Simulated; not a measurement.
**hcp Lu: surface energy of the (11-20) face by level of theory**

No measured value is used here.

| level (code) | value (J/m²) |
|---|---|
| PBE | ___ |
| PBEsol | 1.26 |
| r²SCAN | 1.24 |

Task: Some entries are withheld; supply them.

Result: 
- PBE, value (J/m²): 1.13

Density-functional levels without +SOC have no spin–orbit coupling. Computed faces are unreconstructed. Each level is taken at its own relaxed cell. The program's density-functional and Hartree–Fock values are scalar-relativistic unless marked +SOC, with PAW data made under PBE.
